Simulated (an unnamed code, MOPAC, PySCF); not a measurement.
Potential energy surface of CH2, singlet (an excited state: the ground state is a triplet): symmetric bend, bond length relaxed. Scanned: H-C-H angle. Other coordinates (C-H bond length) were minimised at PBE0/def2-TZVP.

- RKS-M06-2X/6-31G* = restricted M06-2X/6-31G*, spherical d in PySCF
- RKS-B3LYP/6-31G* = restricted B3LYP/6-31G*, spherical d (PySCF)
- PM7, restricted, heats of formation (MOPAC)
- FCI/def2-SVP = full CI/def2-SVP, frozen core (unnamed code)

Energies relative to the lowest point of each profile, in kcal/mol; the last columns give the difference from FCI:

```tsv
a / °	RKS-M06-2X/6-31G*	RKS-B3LYP/6-31G*	PM7	FCI/def2-SVP	RKS-M06-2X/6-31G* − FCI/def2-SVP	RKS-B3LYP/6-31G* − FCI/def2-SVP	PM7 − FCI/def2-SVP
172.25	35.1	—	14.5	28.7	6.5	—	-14.2
162.76	32.0	—	13.0	27.1	4.9	—	-14.1
157.17	29.3	—	11.7	25.3	3.9	—	-13.7
148.27	23.8	—	9.0	21.2	2.6	—	-12.1
140.53	18.4	—	6.4	16.6	1.8	—	-10.1
132.68	12.9	—	3.9	11.6	1.3	—	-7.7
122.72	6.6	6.8	1.3	5.9	0.7	0.9	-4.7
116.07	3.4	3.5	0.2	3.0	0.4	0.5	-2.7
108.95	1.0	1.1	0.0	0.8	0.2	0.2	-0.8
100.83	0.0	0.0	1.0	0.0	0.0	0.0	1.0
91.71	1.4	1.3	4.0	1.3	0.1	-0.1	2.6
84.07	4.8	4.6	8.0	4.4	0.4	0.1	3.6
75.40	11.5	11.0	14.4	10.4	1.1	0.6	4.0
68.73	18.7	18.1	20.7	16.9	1.7	1.1	3.7
60	30.8	29.9	30.6	28.1	2.7	1.8	2.5
```

RKS-M06-2X/6-31G* is furthest from FCI/def2-SVP at 172.25 (6.5 kcal/mol, above); its mean absolute difference over the points is 1.9 kcal/mol.

RKS-B3LYP/6-31G* is furthest from FCI/def2-SVP at 60 (1.8 kcal/mol, above); its mean absolute difference over the points is 0.6 kcal/mol. Both figures cover only 60° to 122.72° and leave out the wide angles, where the other two levels differ most from FCI, so they cannot be compared with theirs.

PM7 is furthest from FCI/def2-SVP at 172.25 (-14.2 kcal/mol, below); its mean absolute difference over the points is 6.5 kcal/mol.

A dash means that the run gave no value there, or that the column was ended at a point which the program doubted or which failed a test of continuity chosen for this set; such a test can also cut sound points.

The scan ran from 180.0 to 60.0; beyond the range shown the relaxed coordinates jump or full CI changes its symmetry label.
